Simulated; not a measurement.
# N2H (doublet): inputs that go wrong at angle N2–N1–H3 = 180.0°

1 input is run for N2H (doublet) as typed; the log has to tell whether the result can be used and what must change.

Computed with an electronic-structure code, Gaussian basis. Level: the settings change from run to run.

15 further runs of the same task are left out: 1 for a known fault of the program, 12 that didn't finish, 2 set aside as unsound or not needed.

## Step 1: What is computed

The geometry derives from a PBE0/def2-TZVP stationary point (not a proven minimum). One angle is set to the value named; bond lengths are kept.

3 atoms, charge 0, spin multiplicity 2.

Atoms are counted from 1 here; the program's logs count them from 0.

Bond lengths: N1–N2 1.165 Å, N1–H3 1.057 Å. Angles: N2–N1–H3 180.0°.

## Step 2: Try 1

The input, in.yaml:

```yaml
crystal:
  periodic: [false, false, false]
  atoms:
    - {symbol: N, position_ang: [0.000000, 0.000000, 0.036051]}
    - {symbol: N, position_ang: [0.000000, 0.000000, -1.128624]}
    - {symbol: H, position_ang: [0.000000, 0.000000, 1.092573]}
basis:
  gaussian: {orbitals: cc-pVDZ}
magnetization: {spin_polarized: true, initial_magnetization: 2}
correlation: {method: ccsdt_q_b, electrons: outside_noble_gas}
accuracy: high
output: {forces: true}
```

Started as:

```sh
$ dft run in.yaml --threads 1 --pin off --events-out ev --progress --plain --max-ram 2393MiB
```

The log of the run:

```text
Error: a molecule whose nuclei and cores have a total charge of 15 cannot have a net charge of 0 together with 2 unpaired electrons
```

Wall time 0.03 s (1 thread of Arm Neoverse V1, shared host).

Diagnosis: The run was refused. The number of unpaired electrons doesn't fit the electron count. To mend it, make charge and initial_magnetization agree.

## Step 3: How the runs ended

| try | level | ended | cause | time |
| --- | --- | --- | --- | --- |
| 1 | CCSDT(Q)/B on UHF/cc-pVDZ | refused | the number of unpaired electrons doesn't fit the electron count | 0.03 s |

1 refused.
